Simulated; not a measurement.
Input for the program: R-PBE/def2-TZVPPD on NH3 (SMILES N) with ghost functions, monomers drawn apart or pushed together. Files ending in .json are basis or fitting sets from the Basis Set Exchange.

Input:
```yaml
crystal:
  periodic: [false, false, false]
  atoms:
    - {symbol: N, position_ang: [-0.07332316, -0.09997725, 0.02944916]}
    - {symbol: H, position_ang: [0.71954927, -0.60629838, -0.34933041]}
    - {symbol: H, position_ang: [-0.91135449, -0.58099922, -0.27843413]}
    - {symbol: H, position_ang: [-0.07790056, 0.81735182, -0.40294962]}
basis:
  gaussian:
    orbitals: def2-TZVPPD.json
    ghost_atoms:
      - {symbol: F, position_ang: [1.27627291, 0.46567406, 3.56512662]}
      - {symbol: C, position_ang: [0.05319457, 0.08833717, 3.14921569]}
      - {symbol: F, position_ang: [-0.83649609, 0.98514849, 3.61343416]}
      - {symbol: F, position_ang: [-0.22646179, -1.10151380, 3.71258132]}
      - {symbol: H, position_ang: [0.01245561, 0.02460755, 2.05978106]}
hamiltonian:
  xc: {name: PBE}
scf: {lower_state_search: off}
```

The log:

```
WARN dft: RAYON_NUM_THREADS=1 ignored (pool sized by the plan → 1); use --threads N
Functional definition: PBE
these checks for a lower state are left out or cut short: stability, starts, cluster_reference, orbital_swaps, neighbouring_geometries, increment
integrals: 0.16 GiB planned
1140 factors; their error is unknown
mean field: 1.23 GiB planned
mean field evaluation 1: about -1529.6217 eV, gradient 6.6e1 eV
mean field evaluation 2: about -1500.8636 eV, gradient 1.2e2 eV
mean field evaluation 4: about -1537.7933 eV, gradient 1.9e0 eV
mean field evaluation 8: about -1537.7937 eV, gradient 3.0e-2 eV
mean field -1537.79369025 eV, -56.5128757626 hartree, gradient 7.3e-6 eV, S^2 0.000000; 0 other end points of the search recorded, 0 dependent functions left out
reference -1537.79373185 eV, -56.5128772915 hartree; 5, 5 occupied and 257, 257 virtual orbitals, 1140 factors
Total energy: -1537.79373185 eV, -56.5128772915 hartree
Checks for a lower state left out: stability, starts, cluster_reference, orbital_swaps, neighbouring_geometries, increment
```

The calculation finished and met its thresholds.

Cost: very roughly 2.9 core-seconds.
